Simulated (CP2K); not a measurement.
**B3LYP/6-31G(d) (spherical functions) run of C2H6Si (vinylsilane)**

Aim: the vertical ionisation energy of C2H6Si (vinylsilane) at B3LYP/6-31G* (spherical functions), from 2 runs. 

The results are computed with CP2K 2026.2.

2 further runs of the same task are left out: 2 set aside as unsound or not needed.

## Step 1: The system as given

C2H6Si: 9 atoms, total charge 0, spin state singlet. SMILES: `C=C[SiH3]`. The coordinates come from a PBE0-D4/def2-TZVP relaxation.

Bond lengths: C1–C2 1.330 Å, C2–Si3 1.859 Å, C1–H4 1.087 Å, C1–H5 1.087 Å, C2–H6 1.089 Å, Si3–H7 1.488 Å, Si3–H8 1.487 Å, Si3–H9 1.488 Å. Some angles: C1–C2–Si3 123.1°, C1–C2–H6 118.1°, Si3–C2–H6 118.8°, C2–C1–H4 121.7°, C2–C1–H5 122.2°, C2–Si3–H7 110.8°, C2–Si3–H8 109.0°, C2–Si3–H9 110.8°, H4–C1–H5 116.1°, H7–Si3–H8 109.3°.

## Step 2: A single-point energy at B3LYP/6-31G(d) (spherical functions)

Input file qs.inp:

```
&FORCE_EVAL
 METHOD Quickstep
 &DFT
  BASIS_SET_FILE_NAME ./6_31gs.basis
  POTENTIAL_FILE_NAME POTENTIAL
  CHARGE 0
  MULTIPLICITY 1
  ! Quickstep
  &QS
   METHOD GAPW
   EPS_DEFAULT 1.0E-10
  &END QS
  ! plane-wave cutoff in Ry
  &MGRID
   CUTOFF 280
   REL_CUTOFF 50
   NGRIDS 4
  &END MGRID
  ! isolated system
  &POISSON
   PERIODIC NONE
   POISSON_SOLVER MULTIPOLE
  &END POISSON
  &SCF
   SCF_GUESS ATOMIC
   EPS_SCF 1.0E-07
   MAX_SCF 100
   ADDED_MOS 3
   &DIAGONALIZATION
    ALGORITHM STANDARD
   &END DIAGONALIZATION
   &MIXING
    METHOD DIRECT_P_MIXING
    ALPHA 0.4
   &END MIXING
  &END SCF
  ! exchange and correlation
  &XC
   &XC_FUNCTIONAL
    &HYB_GGA_XC_B3LYP
    &END HYB_GGA_XC_B3LYP
   &END XC_FUNCTIONAL
   ! exact exchange
   &HF
    FRACTION 0.2
    &SCREENING
     EPS_SCHWARZ 1.0E-10
     SCREEN_ON_INITIAL_P F
    &END SCREENING
    &INTERACTION_POTENTIAL
     POTENTIAL_TYPE COULOMB
    &END INTERACTION_POTENTIAL
    &MEMORY
     MAX_MEMORY 1050
    &END MEMORY
   &END HF
  &END XC
  &PRINT
   &MOMENTS
    PERIODIC F
    REFERENCE COM
    MAX_MOMENT 1
   &END MOMENTS
   &MO ON
    ENERGIES T
    OCCUPATION_NUMBERS T
    NDIGITS 6
    &EACH
     QS_SCF 0
    &END EACH
    ADD_LAST NUMERIC
   &END MO
   &LOWDIN ON
   &END LOWDIN
   &HIRSHFELD OFF
   &END HIRSHFELD
  &END PRINT
 &END DFT
 &SUBSYS
  ! vacuum box
  &CELL
   ABC [angstrom] 10.1 10.8 10.7
   PERIODIC NONE
  &END CELL
  &COORD
   C      3.856750     6.337100     4.155300
   C      4.499150     6.179400     5.309200
   Si     5.131050     4.534900     5.903700
   H      3.664750     5.499900     3.489700
   H      3.493750     7.305500     3.822100
   H      4.659850     7.058900     5.931200
   H      6.606250     4.573000     6.097400
   H      4.793850     3.494500     4.896300
   H      4.517250     4.172600     7.210300
  &END COORD
  &KIND C
   BASIS_SET 6-31Gs
   POTENTIAL ALL
   LEBEDEV_GRID 194
   RADIAL_GRID 100
  &END KIND
  &KIND Si
   BASIS_SET 6-31Gs
   POTENTIAL ALL
   LEBEDEV_GRID 194
   RADIAL_GRID 100
  &END KIND
  &KIND H
   BASIS_SET 6-31Gs
   POTENTIAL ALL
   LEBEDEV_GRID 194
   RADIAL_GRID 100
  &END KIND
 &END SUBSYS
&END FORCE_EVAL

&GLOBAL
 PROJECT qs
 RUN_TYPE ENERGY
 PRINT_LEVEL MEDIUM
&END GLOBAL
```

Started as:

```console
OMP_NUM_THREADS=1 cp2k.psmp qs.inp > qs.out
```

The log of the run:

```text
CP2K| version string:                                       CP2K version 2026.2
[...]
 GLOBAL| Method name                                                        CP2K
[...]
 GLOBAL| Run type                                                         ENERGY
[...]
 DFT| Spin restricted Kohn-Sham (RKS) calculation                            RKS
 DFT| Multiplicity                                                             1
[...]
 DFT| Charge                                                                   0
[...]
 FUNCTIONAL| HYB_GGA_XC_B3LYP:
[...]
 QS| Method:                                                                GAPW
[...]
 QS| Density cutoff [a.u.]:                                                140.0
[...]
 QS| Relative density cutoff [a.u.]:                                        25.0
[...]
                             - Atoms:                                          9
[...]
                             - Spherical basis functions:                     58
[...]
 Number of electrons:                                                         32
[...]
     1 P_Mix/Diag. 0.40E+00    5.1     0.50511573      -369.5988790670 -3.70E+02
[...]
    15 DIIS/Diag.  0.52E-07    2.4     0.00000003      -369.2806643790  1.14E-13
  *** SCF run converged in    15 steps ***
[...]
  Overlap energy of the core charge distribution:               0.00000790960218
  Self energy of the core charge distribution:               -192.34874423604634
  Core Hamiltonian energy:                                   -173.50333518890778
  Hartree energy:                                              61.32717898876053
  Exchange-correlation energy:                                 -9.49658305302564
  Hartree-Fock Exchange energy:                                -6.56666657306971
[...]
                     Mulliken Population Analysis
 #  Atom  Element  Kind  Atomic population                           Net charge
       1     C        1          6.304589                             -0.304589
       2     C        1          6.246379                             -0.246379
       3     Si       2         13.669040                              0.330960
       4     H        3          0.850868                              0.149132
       5     H        3          0.853915                              0.146085
       6     H        3          0.850785                              0.149215
       7     H        3          1.073037                             -0.073037
       8     H        3          1.077357                             -0.077357
       9     H        3          1.074031                             -0.074031
 # Total charge                             32.000000                 -0.000000
[...]
  Dipole moment [Debye]
    X= -0.2968361E+00 Y=  0.6486500E+00 Z= -0.3322504E+00  Total=      0.7869236
 ENERGY| Total FORCE_EVAL ( QS ) energy [hartree]           -369.280664379005259
[...]
```

Wall time 43 s (1 thread of Intel Xeon at 2.70GHz, shared host); peak memory 0.71 GiB.

## Step 3: The doublet cation

Input file run.inp:

```
&FORCE_EVAL
 METHOD QUICKSTEP
 &DFT
  BASIS_SET_FILE_NAME ./6_31gs.basis
  POTENTIAL_FILE_NAME POTENTIAL
  CHARGE 1
  MULTIPLICITY 2
  UNRESTRICTED_KOHN_SHAM T
  ! Quickstep
  &QS
   METHOD GAPW
   EPS_DEFAULT 1.0E-10
  &END QS
  ! plane-wave cutoff in Ry
  &MGRID
   CUTOFF 280
   REL_CUTOFF 50
   NGRIDS 4
  &END MGRID
  &POISSON
   PERIODIC NONE
   POISSON_SOLVER MULTIPOLE
  &END POISSON
  &SCF
   SCF_GUESS ATOMIC
   EPS_SCF 1.0E-06
   MAX_SCF 60
   ADDED_MOS 3
   &DIAGONALIZATION
    ALGORITHM STANDARD
   &END DIAGONALIZATION
   &MIXING
    METHOD DIRECT_P_MIXING
    ALPHA 0.4
   &END MIXING
  &END SCF
  ! functional
  &XC
   &XC_FUNCTIONAL
    &HYB_GGA_XC_B3LYP
    &END HYB_GGA_XC_B3LYP
   &END XC_FUNCTIONAL
   ! exact exchange
   &HF
    FRACTION 0.2
    &SCREENING
     EPS_SCHWARZ 1.0E-10
    &END SCREENING
    &MEMORY
     MAX_MEMORY 1050
    &END MEMORY
   &END HF
  &END XC
  &PRINT
   &MOMENTS
    PERIODIC F
    REFERENCE COM
    MAX_MOMENT 1
   &END MOMENTS
   &MO ON
    ENERGIES T
    OCCUPATION_NUMBERS T
    NDIGITS 6
    &EACH
     QS_SCF 0
    &END EACH
    ADD_LAST NUMERIC
   &END MO
   &LOWDIN ON
   &END LOWDIN
   &HIRSHFELD OFF
   &END HIRSHFELD
  &END PRINT
 &END DFT
 &SUBSYS
  ! box in angstrom
  &CELL
   ABC 10.1 10.8 10.7
   PERIODIC NONE
  &END CELL
  &COORD
   UNIT bohr
   C     -1.3486975     1.6444397    -1.9809999
   C     -0.1347375     1.3464299     0.1995551
   Si     1.0593805    -1.7612247     1.3229973
   H     -1.7115250     0.0623610    -3.2388016
   H     -2.0346681     3.4744505    -2.6106566
   H      0.1689415     3.0084440     1.3749647
   H      3.8471044    -1.6892262     1.6890372
   H      0.4221648    -3.7272958    -0.5807128
   H     -0.1005334    -2.4458725     3.7921134
  &END COORD
  &TOPOLOGY
   &CENTER_COORDINATES
   &END CENTER_COORDINATES
  &END TOPOLOGY
  &KIND C
   BASIS_SET 6-31Gs
   POTENTIAL ALL
   LEBEDEV_GRID 194
   RADIAL_GRID 100
  &END KIND
  &KIND Si
   BASIS_SET 6-31Gs
   POTENTIAL ALL
   LEBEDEV_GRID 194
   RADIAL_GRID 100
  &END KIND
  &KIND H
   BASIS_SET 6-31Gs
   POTENTIAL ALL
   LEBEDEV_GRID 194
   RADIAL_GRID 100
  &END KIND
 &END SUBSYS
&END FORCE_EVAL
&GLOBAL
 PROJECT_NAME run
 RUN_TYPE ENERGY
 PRINT_LEVEL MEDIUM
&END GLOBAL
```

Started as:

```console
OMP_NUM_THREADS=1 cp2k.psmp -i run.inp > run.out 2>&1
```

The log of the run (excerpt; [...] marks lines left out):

```text
CP2K| version string:                                       CP2K version 2026.2
[...]
 GLOBAL| Method name                                                        CP2K
[...]
 GLOBAL| Run type                                                         ENERGY
[...]
 DFT| Spin unrestricted (spin-polarized) Kohn-Sham calculation               UKS
 DFT| Multiplicity                                                             2
[...]
 DFT| Charge                                                                   1
[...]
 FUNCTIONAL| HYB_GGA_XC_B3LYP:
[...]
 QS| Method:                                                                GAPW
[...]
 QS| Density cutoff [a.u.]:                                                140.0
[...]
 QS| Relative density cutoff [a.u.]:                                        25.0
[...]
                             - Atoms:                                          9
[...]
                             - Spherical basis functions:                     58
[...]
 Number of electrons:                                                         16
[...]
     1 P_Mix/Diag. 0.40E+00    6.1     0.24606011      -362.5652080757 -3.63E+02
[...]
    16 DIIS/Diag.  0.46E-06    4.7     0.00000038      -368.9122927943  2.84E-12
  *** SCF run converged in    16 steps ***
[...]
  Overlap energy of the core charge distribution:               0.00000790960416
  Self energy of the core charge distribution:               -192.34874423604634
  Core Hamiltonian energy:                                   -173.74040987584630
  Hartree energy:                                              61.60303642486979
  Exchange-correlation energy:                                 -9.24650053977629
  Hartree-Fock Exchange energy:                                -6.51177370663885
[...]
  Ideal and single determinant S**2 :                    0.750000       0.754193
[...]
                     Mulliken Population Analysis
 #  Atom  Element  Kind  Atomic population (alpha,beta) Net charge  Spin moment
       1     C        1         3.331669     2.832731    -0.164400     0.498938
       2     C        1         3.261610     2.898310    -0.159919     0.363300
[...]
  Dipole moment [Debye]
    X= -0.1038729E+01 Y=  0.2174315E+01 Z= -0.1188472E+01  Total=      2.6868328
 ENERGY| Total FORCE_EVAL ( QS ) energy [hartree]           -368.912292794321047
[...]
```

Wall time 76 s (1 thread of Intel Xeon at 2.70GHz, shared host); peak memory 0.87 GiB.

## Step 4: Outcome

Level: B3LYP/6-31G* (spherical functions).

```
                                          quantity          value
                      singlet C2H6Si: total energy  -369.28066 Eh
                     singlet C2H6Si: dipole moment         0.79 D
                       singlet C2H6Si: HOMO energy       -7.49 eV
                       singlet C2H6Si: LUMO energy       -0.18 eV
                     singlet C2H6Si: HOMO–LUMO gap        7.31 eV
                      doublet cation: total energy  -368.91229 Eh
doublet cation: HOMO energy (highest over α and β)      -14.78 eV
 doublet cation: LUMO energy (lowest over α and β)      -12.51 eV
                              doublet cation: ⟨S²⟩          0.754
vertical ionisation energy (to the doublet cation)      10.024 eV
```

In words: The vertical ionisation energy comes to 10.02 eV (967 kJ/mol). −ε(HOMO) before ionisation, 7.49 eV, is 2.54 eV below this ionisation energy.
